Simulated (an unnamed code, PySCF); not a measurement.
Gas-phase reaction (SMILES): C1CCC1 + 4 [H][H] (H2) -> 4 C (CH4); energy of full hydrogenation.

Structures are relaxed separately at B3LYP-D3(BJ)/def2-TZVP in the unnamed code, one conformer each, not searched for the lowest. Valence correlation only, unless marked. No spin-orbit coupling. Non-relativistic. CBS marks a two-point X^-3 extrapolation of the correlation energy; Hartree-Fock from the larger set. [CCSD(T)-MP2]/basis is that difference in the basis named. Thermal terms are rigid-rotor harmonic-oscillator values from B3LYP-D3(BJ) frequencies (PySCF) at 298.15 K and 1 atm. 1 Eh = 627.5095 kcal/mol.

| species | E, RI-MP2/CBS(cc-pVTZ,cc-pVQZ)+[CCSD(T)-MP2]/cc-pVTZ (unnamed code) (Eh) | E, PBE0-D4/def2-TZVPD (unnamed code + dftd4) (Eh) | H - E (Eh) | G - E (Eh) |
|---|---|---|---|---|
| C1CCC1 | -156.99546 | -157.07692 | 0.11563 | 0.08571 |
| [H][H] (H2) | -1.17529 | -1.16831 | 0.01336 | -0.00144 |
| C (CH4) | -40.46125 | -40.47492 | 0.04840 | 0.02728 |

Task: Work out ΔE and ΔH, ΔG, ΔS and the equilibrium constant at 298.15 K at the first level, then ΔH at the second.

Result: 
1. ΔE = [4×(-40.46125)] - [(-156.99546) + 4×(-1.17529)] = -0.14838 Eh = -93.1 kcal/mol at RI-MP2/CBS(cc-pVTZ,cc-pVQZ)+[CCSD(T)-MP2]/cc-pVTZ.
2. The terms H - E add up to 0.02453 Eh, so ΔH = (-0.14838 + (0.02453))×627.5095 = -77.7 kcal/mol.
3. The terms G - E add up to 0.02917 Eh, so ΔG = -74.8 kcal/mol, and ΔS = (0.02453 - (0.02917))×627509.5/298.15 = -9.8 cal/(mol K).
4. log10 K = -ΔG/(RT ln 10) = 54.8, with RT ln 10 = 1.3642 kcal/mol.
5. At PBE0-D4/def2-TZVPD the same steps give ΔE = -93.8 and ΔH = -78.4 kcal/mol, a shift of -0.7 from the first level.
6. Tabulated enthalpies of formation (C1CCC1 6.8 kcal/mol, G2/97 table; [H][H] (H2) 0.0 kcal/mol, zero by definition; C (CH4) -17.8 kcal/mol, ATcT 1.112) give ΔH = -78.0, so the errors are +0.3 and -0.4 kcal/mol; the tables hold anharmonic motion, scalar relativity, and any other conformers, which both levels lack, and core correlation, which the frozen-core level lacks. G2/97 and CRC values are older and not checked against later work.
